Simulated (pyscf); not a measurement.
7 gas-phase steps of one pattern: four-centre exchange on the singlet surface, H–H, O–Si/Ge/Sn broken and H–O, H–Si/Ge/Sn formed. Single points on ωB97X-D3(BJ)/def2-SVP structures (PySCF, gas phase). Electronic energies in kJ/mol, from the separated reactants; ΔE‡ at ωB97M-D3(BJ)/def2-TZVP, beside the barrier at B3LYP-D3(BJ)/def2-TZVP on the same structures. Rows were drawn at random from the steps of this pattern with a verified saddle, stable references and no exit in the data more than 5 kcal/mol lower.

```json
[
 {"row": "1", "step": "H₃C–SnH₂–OH + H₂ → H₃C–SnH₃ + H₂O", "ΔE‡(B3LYP-D3(BJ))": "139.9", "ΔE‡": "142.1"},
 {"row": "2", "step": "HO–GeH(F)–F + H₂ → F–GeH₂–F + H₂O", "ΔE‡(B3LYP-D3(BJ))": "185.3", "ΔE‡": "?"},
 {"row": "3", "step": "HO–SiH₃ + H₂ → SiH₄ + H₂O", "ΔE‡(B3LYP-D3(BJ))": "221.9", "ΔE‡": "218.7"},
 {"row": "4", "step": "HO–SiH₂–PH₂ + H₂ -> H₃Si–PH₂ + H₂O", "ΔE‡(B3LYP-D3(BJ))": "214.4", "ΔE‡": "211.4"},
 {"row": "5", "step": "HO–SiH₂–I + H₂ -> H₃Si–I + H₂O", "ΔE‡(B3LYP-D3(BJ))": "211.6", "ΔE‡": "208.3"},
 {"row": "6", "step": "HO–Si(F)(F)–F + H₂ → F–SiH(F)–F + H₂O", "ΔE‡(B3LYP-D3(BJ))": "226.6", "ΔE‡": "223.7"},
 {"row": "7", "step": "HO–SiH₂–O–SiH₂–OH + H₂ → HO–SiH₂–OH + HO–SiH₃", "ΔE‡(B3LYP-D3(BJ))": "233.5", "ΔE‡": "230.0"}
]
```

**Question.** From a straight line through the complete rows, estimate the missing barrier and say how far the line can be trusted.

**Answer.** Over the 6 complete rows the means are +208.0 (ΔE‡(B3LYP-D3(BJ))) and 205.7 (ΔE‡); least squares gives b = 0.94 and a = 10.2 kJ/mol, with residuals of 0.5 kJ/mol (root mean square; largest 0.8, row 5). For row 2: 10.2 + 0.94 × (+185.3) = 184.4 kJ/mol. The computed barrier is 185.5 kJ/mol, 1.1 over the line. The line follows these rows closely. Each barrier is that of the saddle found. Elements up to Kr have no core potential and no relativistic terms here. Elements past Kr carry the def2 core potentials, without spin-orbit coupling.
